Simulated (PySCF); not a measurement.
# NH3: NMR shifts at several levels of theory

How much do the NMR shifts of NH3 (`N`) depend on the level of theory, and what does each level cost?

Programs: PySCF 2.14.0, with density-fitted response routines of our own. Each step states its level of theory. These are calculated values for one molecule in the gas phase, unless marked as measured. Atoms are numbered from 0 throughout.

### 1 Starting geometry

4 atoms, charge 0, multiplicity 1; geometry from: GFN2-xTB.

Bonds of the start (Å): N0–H1 1.01, N0–H2 1.01, N0–H3 1.01.

### 2 Shielding tensors: X3LYP/3-21G

Job settings and geometry (Å):

```
{"job": {"kind": "nmr", "xc": "X3LYP", "basis": "3-21G", "pop": false}, "charge": 0, "multiplicity": 1}
N      0.005567     0.002694     0.269341
H      0.924501    -0.196064    -0.106804
H     -0.630350    -0.700539    -0.086466
H     -0.289484     0.898682    -0.098925
```

Method: GIAO X3LYP/3-21G NMR shielding, non-relativistic, gas phase.

The run is started by

```bash
$ OMP_NUM_THREADS=1 python probes_run.py task.json out
```

One launch serves the whole session: the jobs run in the order shown.

Standard output:

```text
coarse grid: 2928 points
cycle   1  E = -56.1709770244  dE = -8.668e-02  |g| = 3.695e-01  |ddm| = 1.442e+00
cycle   2  E = -56.1611844174  dE =  9.793e-03  |g| = 4.409e-01  |ddm| = 5.718e-01
cycle   3  E = -56.2009942019  dE = -3.981e-02  |g| = 4.320e-03  |ddm| = 3.037e-01
cycle   4  E = -56.2009990602  dE = -4.858e-06  |g| = 6.761e-04  |ddm| = 5.579e-03
final grid: 27112 points
cycle   5  E = -56.1991625380  dE = -1.417e-06  |g| = 1.929e-03  |ddm| = 2.779e-03
cycle   6  E = -56.1991621994  dE =  3.387e-07  |g| = 2.370e-03  |ddm| = 2.977e-03
cycle   7  E = -56.1991632997  dE = -1.100e-06  |g| = 2.045e-05  |ddm| = 1.496e-03
cycle   8  E = -56.1991632999  dE = -2.628e-10  |g| = 1.192e-06  |ddm| = 7.625e-05
converged SCF energy = -56.1991632999

GIAO shielding tensors (ppm)
atom      isotropic    diamagn.    paramagn.     s11        s22        s33       span
  0 N      265.561     313.553     -47.992    238.115    279.271    279.297     41.183
  1 H       33.653      30.790       2.862     27.968     29.729     43.261     15.294
  2 H       33.650      30.788       2.862     27.967     29.727     43.256     15.290
  3 H       33.651      30.789       2.862     27.967     29.728     43.258     15.290
```

It took 0.4 s on 1 thread, shared host.

Shifts follow as δ = σ(reference) − σ, with reference shieldings (ppm) from runs at the same level and on the same kind of geometry: 1H TMS 33.34, 15N NH3 265.6. The references are single molecules in the gas phase, so shifts against H2O, NH3, PH3, H3PO4 or CFCl3 are not on the usual liquid scales and can be off by tens of ppm. This molecule is itself the reference for 15N, where its shift is zero by definition. Atoms listed in one row are averaged.

```
     atoms             environment  σ (ppm)  δ (ppm)
H1, H2, H3  hydrogen on a nitrogen    33.65    -0.31
        N0  nitrogen bonded to 3 H    265.6      0.0
```

### 3 Nuclear shieldings: PW91/3-21G

Job settings and geometry (Å):

```
{"job": {"kind": "nmr", "xc": "PW91", "basis": "3-21G", "pop": false}, "charge": 0, "multiplicity": 1}
N      0.005567     0.002694     0.269341
H      0.924501    -0.196064    -0.106804
H     -0.630350    -0.700539    -0.086466
H     -0.289484     0.898682    -0.098925
```

Method: GIAO PW91/3-21G NMR shielding, non-relativistic, gas phase.

Standard output:

```text
coarse grid: 2928 points
cycle   1  E = -56.1580347948  dE = -6.161e-02  |g| = 4.400e-01  |ddm| = 1.452e+00
cycle   2  E = -56.1038023110  dE =  5.423e-02  |g| = 6.668e-01  |ddm| = 8.479e-01
cycle   3  E = -56.2001923196  dE = -9.639e-02  |g| = 7.723e-03  |ddm| = 5.333e-01
cycle   4  E = -56.2002138594  dE = -2.154e-05  |g| = 1.092e-03  |ddm| = 1.972e-02
cycle   5  E = -56.2002141360  dE = -2.766e-07  |g| = 1.031e-04  |ddm| = 1.394e-03
final grid: 27112 points
cycle   6  E = -56.1975881019  dE = -5.354e-06  |g| = 4.423e-03  |ddm| = 6.645e-03
cycle   7  E = -56.1975828043  dE =  5.298e-06  |g| = 6.724e-03  |ddm| = 7.404e-03
cycle   8  E = -56.1975919014  dE = -9.097e-06  |g| = 7.675e-05  |ddm| = 4.678e-03
cycle   9  E = -56.1975919028  dE = -1.350e-09  |g| = 1.483e-06  |ddm| = 6.865e-05
cycle  10  E = -56.1975919028  dE = -8.527e-13  |g| = 2.639e-07  |ddm| = 2.522e-06
converged SCF energy = -56.1975919028

GIAO shielding tensors (ppm)
atom      isotropic    diamagn.    paramagn.     s11        s22        s33       span
  0 N      265.095     313.458     -48.363    236.846    279.207    279.233     42.387
  1 H       33.612      30.747       2.865     27.962     29.680     43.195     15.234
  2 H       33.610      30.745       2.865     27.961     29.678     43.190     15.229
  3 H       33.611      30.746       2.865     27.962     29.678     43.192     15.230
```

Run time: 0.2 s. Hardware: 1 thread, shared host.

Key values: δ N0 0.0, H1 -0.47 ppm (means over like atoms).

### 4 NMR shieldings: HF/6-311G**

Job settings and geometry (Å):

```
{"job": {"kind": "nmr", "xc": "HF", "basis": "6-311G**", "pop": false}, "charge": 0, "multiplicity": 1}
N      0.005567     0.002694     0.269341
H      0.924501    -0.196064    -0.106804
H     -0.630350    -0.700539    -0.086466
H     -0.289484     0.898682    -0.098925
```

Level: GIAO HF/6-311G** NMR shielding, non-relativistic, gas phase.

Standard output:

```text
final grid: 27112 points
cycle   1  E = -56.1963161840  dE = -1.452e-01  |g| = 2.371e-01  |ddm| = 1.139e+00
cycle   2  E = -56.2086312957  dE = -1.232e-02  |g| = 7.817e-02  |ddm| = 1.942e-01
cycle   3  E = -56.2098512259  dE = -1.220e-03  |g| = 2.336e-02  |ddm| = 5.137e-02
cycle   4  E = -56.2100008925  dE = -1.497e-04  |g| = 5.057e-03  |ddm| = 1.853e-02
cycle   5  E = -56.2100145048  dE = -1.361e-05  |g| = 1.112e-03  |ddm| = 7.422e-03
cycle   6  E = -56.2100157054  dE = -1.201e-06  |g| = 3.036e-04  |ddm| = 2.495e-03
cycle   7  E = -56.2100158061  dE = -1.007e-07  |g| = 3.930e-05  |ddm| = 9.635e-04
cycle   8  E = -56.2100158073  dE = -1.155e-09  |g| = 5.089e-06  |ddm| = 1.413e-04
cycle   9  E = -56.2100158073  dE = -1.720e-11  |g| = 8.163e-07  |ddm| = 1.810e-05
converged SCF energy = -56.2100158073

GIAO shielding tensors (ppm)
atom      isotropic    diamagn.    paramagn.     s11        s22        s33       span
  0 N      273.123     313.047     -39.924    237.574    290.887    290.909     53.335
  1 H       32.178      30.934       1.244     26.275     27.357     42.904     16.629
  2 H       32.175      30.934       1.241     26.273     27.353     42.899     16.626
  3 H       32.176      30.933       1.243     26.274     27.353     42.900     16.627
```

It took 0.1 s on 1 thread, shared host.

Key values: δ N0 0.0, H1 0.32 ppm (means over like atoms).

### 5 NMR shieldings: LDA/6-311G**

Job settings and geometry (Å):

```
{"job": {"kind": "nmr", "xc": "LDA", "basis": "6-311G**", "pop": false}, "charge": 0, "multiplicity": 1}
N      0.005567     0.002694     0.269341
H      0.924501    -0.196064    -0.106804
H     -0.630350    -0.700539    -0.086466
H     -0.289484     0.898682    -0.098925
```

Method: GIAO LDA/6-311G** NMR shielding, non-relativistic, gas phase.

Standard output:

```text
coarse grid: 2928 points
cycle   1  E = -56.0372735241  dE = -4.298e-02  |g| = 5.062e-01  |ddm| = 1.134e+00
cycle   2  E = -55.9243865428  dE =  1.129e-01  |g| = 8.799e-01  |ddm| = 8.002e-01
cycle   3  E = -56.0920383206  dE = -1.677e-01  |g| = 2.413e-02  |ddm| = 5.311e-01
cycle   4  E = -56.0921520719  dE = -1.138e-04  |g| = 6.011e-03  |ddm| = 2.965e-02
cycle   5  E = -56.0921591732  dE = -7.101e-06  |g| = 2.773e-04  |ddm| = 6.493e-03
final grid: 27112 points
cycle   6  E = -56.0900366691  dE = -5.580e-06  |g| = 4.340e-03  |ddm| = 5.920e-03
cycle   7  E = -56.0900287108  dE =  7.958e-06  |g| = 7.722e-03  |ddm| = 6.019e-03
cycle   8  E = -56.0900404080  dE = -1.170e-05  |g| = 1.220e-04  |ddm| = 3.917e-03
cycle   9  E = -56.0900404107  dE = -2.742e-09  |g| = 1.434e-05  |ddm| = 1.274e-04
cycle  10  E = -56.0900404108  dE = -4.690e-11  |g| = 1.171e-06  |ddm| = 1.963e-05
converged SCF energy = -56.0900404108

GIAO shielding tensors (ppm)
atom      isotropic    diamagn.    paramagn.     s11        s22        s33       span
  0 N      279.503     313.462     -33.959    233.991    302.250    302.269     68.279
  1 H       32.132      30.522       1.610     26.396     27.266     42.735     16.339
  2 H       32.129      30.522       1.607     26.394     27.263     42.730     16.336
  3 H       32.130      30.521       1.609     26.395     27.263     42.732     16.337
```

Run time: 0.3 s. Hardware: 1 thread, shared host.

Key values: δ N0 0.0, H1 -0.50 ppm (means over like atoms).

### 6 Nuclear shieldings: PBE/6-311G**

Job settings and geometry (Å):

```
{"job": {"kind": "nmr", "xc": "PBE", "basis": "6-311G**", "pop": false}, "charge": 0, "multiplicity": 1}
N      0.005567     0.002694     0.269341
H      0.924501    -0.196064    -0.106804
H     -0.630350    -0.700539    -0.086466
H     -0.289484     0.898682    -0.098925
```

Level: GIAO PBE/6-311G** NMR shielding, non-relativistic, gas phase.

Standard output:

```text
coarse grid: 2928 points
cycle   1  E = -56.4516844467  dE = -4.126e-02  |g| = 4.948e-01  |ddm| = 1.134e+00
cycle   2  E = -56.3495180776  dE =  1.022e-01  |g| = 8.408e-01  |ddm| = 7.961e-01
cycle   3  E = -56.5041991675  dE = -1.547e-01  |g| = 2.274e-02  |ddm| = 5.266e-01
cycle   4  E = -56.5043034795  dE = -1.043e-04  |g| = 5.064e-03  |ddm| = 2.726e-02
cycle   5  E = -56.5043085505  dE = -5.071e-06  |g| = 2.646e-04  |ddm| = 5.482e-03
final grid: 27112 points
cycle   6  E = -56.4977922927  dE = -3.399e-06  |g| = 9.112e-03  |ddm| = 1.074e-02
cycle   7  E = -56.4977605036  dE =  3.179e-05  |g| = 1.552e-02  |ddm| = 1.266e-02
cycle   8  E = -56.4978083525  dE = -4.785e-05  |g| = 1.964e-04  |ddm| = 8.159e-03
cycle   9  E = -56.4978083599  dE = -7.389e-09  |g| = 3.481e-05  |ddm| = 1.839e-04
cycle  10  E = -56.4978083601  dE = -2.509e-10  |g| = 9.143e-07  |ddm| = 3.820e-05
converged SCF energy = -56.4978083601

GIAO shielding tensors (ppm)
atom      isotropic    diamagn.    paramagn.     s11        s22        s33       span
  0 N      274.812     313.624     -38.812    230.650    296.882    296.902     66.253
  1 H       32.492      30.854       1.638     26.903     27.935     42.638     15.734
  2 H       32.489      30.854       1.635     26.902     27.932     42.633     15.731
  3 H       32.490      30.853       1.637     26.902     27.932     42.635     15.732
```

Run time: 0.4 s. Hardware: 1 thread, shared host.

Key values: δ N0 0.0, H1 -0.47 ppm (means over like atoms).

### 7 Nuclear shieldings: BLYP/6-311G**

Job settings and geometry (Å):

```
{"job": {"kind": "nmr", "xc": "BLYP", "basis": "6-311G**", "pop": false}, "charge": 0, "multiplicity": 1}
N      0.005567     0.002694     0.269341
H      0.924501    -0.196064    -0.106804
H     -0.630350    -0.700539    -0.086466
H     -0.289484     0.898682    -0.098925
```

With the program's defaults for keys left out, this is: GIAO BLYP/6-311G** NMR shielding, non-relativistic, gas phase.

Standard output:

```text
coarse grid: 2928 points
cycle   1  E = -56.4962551269  dE = -3.379e-02  |g| = 5.189e-01  |ddm| = 1.132e+00
cycle   2  E = -56.3727932098  dE =  1.235e-01  |g| = 9.047e-01  |ddm| = 8.611e-01
cycle   3  E = -56.5534052467  dE = -1.806e-01  |g| = 2.509e-02  |ddm| = 5.888e-01
cycle   4  E = -56.5535400512  dE = -1.348e-04  |g| = 5.574e-03  |ddm| = 3.046e-02
cycle   5  E = -56.5535461884  dE = -6.137e-06  |g| = 3.317e-04  |ddm| = 6.004e-03
final grid: 27112 points
cycle   6  E = -56.5477688854  dE = -3.605e-06  |g| = 6.724e-03  |ddm| = 7.801e-03
cycle   7  E = -56.5477500106  dE =  1.887e-05  |g| = 1.179e-02  |ddm| = 9.559e-03
cycle   8  E = -56.5477775494  dE = -2.754e-05  |g| = 1.644e-04  |ddm| = 6.250e-03
cycle   9  E = -56.5477775547  dE = -5.250e-09  |g| = 2.666e-05  |ddm| = 1.409e-04
cycle  10  E = -56.5477775548  dE = -1.492e-10  |g| = 8.128e-07  |ddm| = 2.931e-05
converged SCF energy = -56.5477775548

GIAO shielding tensors (ppm)
atom      isotropic    diamagn.    paramagn.     s11        s22        s33       span
  0 N      272.742     313.087     -40.345    226.558    295.823    295.845     69.287
  1 H       32.635      30.874       1.761     27.127     28.214     42.563     15.436
  2 H       32.631      30.874       1.758     27.125     28.210     42.559     15.433
  3 H       32.632      30.873       1.759     27.126     28.211     42.560     15.434
```

Run time: 0.4 s. Hardware: 1 thread, shared host.

In short: δ N0 0.0, H1 -0.39 ppm (means over like atoms).

[end of part 1 of 2]
